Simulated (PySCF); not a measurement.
NMR data sheet: trimethylhydrazine

| Item | Value |
| --- | --- |
| Formula | C3H10N2 |
| SMILES | CNN(C)C |
| InChI | InChI=1S/C3H10N2/c1-4-5(2)3/h4H,1-3H3 |
| Point group of the computed structure | C1 |
| Degrees of unsaturation | 0 |
| Carbon signals | 2 |
| Proton signals | 3 |

Atom-mapped SMILES (the numbers label the heavy atoms): `[CH3:1][NH:2][N:3]([CH3:4])[CH3:5]`. Each H is labelled by its parent atom.

PySCF calculation with PBE0/pcSseg-1 with gauge-including orbitals, spin–spin couplings from B3LYP/pcJ-1 (spin–dipole term only in couplings to heteroatoms) and geometry from GFN2-xTB; no solvent model, relativity neglected, single conformer, one averaged value for each set of equivalent atoms.

Shifts are taken against calculated references (same method and geometry level): TMS for ¹H, ¹³C; ¹⁵N vs NH3.

| carbon | δC, type | δH (multiplicity, J in Hz) | HMBC from (abs. J ≥ 3 Hz) | span of the C tensor (ppm) |
| --- | --- | --- | --- | --- |
| C1 | 38.7, CH3 | 2.75 (s) | – | 60 |
| C4/C5 | 47.6, CH3 | 2.35 (s) | H(C4)/H(C5) | 78 |

Other nuclei:
| atoms | nucleus | environment | δ (ppm) | σ (ppm) |
| --- | --- | --- | --- | --- |
| H(N2) | ¹H | hydrogen on a nitrogen bonded to O or N | 0.82 | 30.90 |
| N2 | ¹⁵N | nitrogen bonded to O or N | 113.3 | 154.4 |
| N3 | ¹⁵N | nitrogen bonded to O or N | 92.8 | 174.9 |

Selected couplings (Hz, signed; the shortest-range and largest first, 30 at most; isotopes ¹³C, ¹H, ¹⁵N): ¹J(C1,H(C1)) 138.3, ¹J(C4,H(C4)) 138.3, ¹J(N2,N3) -9.2, ¹J(C1,N2) -6.6, ¹J(N3,C4) -3.6, ²J(C1,N3) -4.8, ²J(N2,H(C1)) -2.0, ²J(N2,C4) -1.7, ²J(N3,H(C4)) -1.7, ³J(N3,H(C1)) -4.3, ³J(N2,H(C4)) -3.2, ³J(C1,C4) 2.1.

Carbon types of the structure: 3 × CH3, leaving 1 H on heteroatoms. δC 47.6, 38.7: methyl carbon bonded to N; pulled downfield by the heteroatom. δH 2.75, 2.35: hydrogen on a methyl carbon bonded to N; its carbon carries N, which withdraws density. δH 0.82: hydrogen on a nitrogen bonded to O or N; labile proton, position sensitive to the medium.

OH/NH shifts are gas-phase values; hydrogen bonding in solution moves them, usually downfield. Shifts are as computed. Against solution values, carbons near 30 ppm lie about +3 ppm off and those near 130 ppm about +5 ppm. Of 1211 compounds with measured shifts, 218 miss one by over three times the rms of a fit or turn the order of signals round; such compounds aren't used in these exercises. Couplings to exchangeable protons are dropped. Experimental scales use liquid or dissolved standards, which lie at an offset from isolated NH3 (liquid NH3: subtract about 20 ppm).

Wall time of the runs with 15 atoms in the input: PBE0/pcSseg-1 NMR shielding, 33 s; B3LYP/pcJ-1 indirect spin-spin coupling, 73 s. They ran on one thread (processor not recorded). This isn't a like-for-like benchmark.
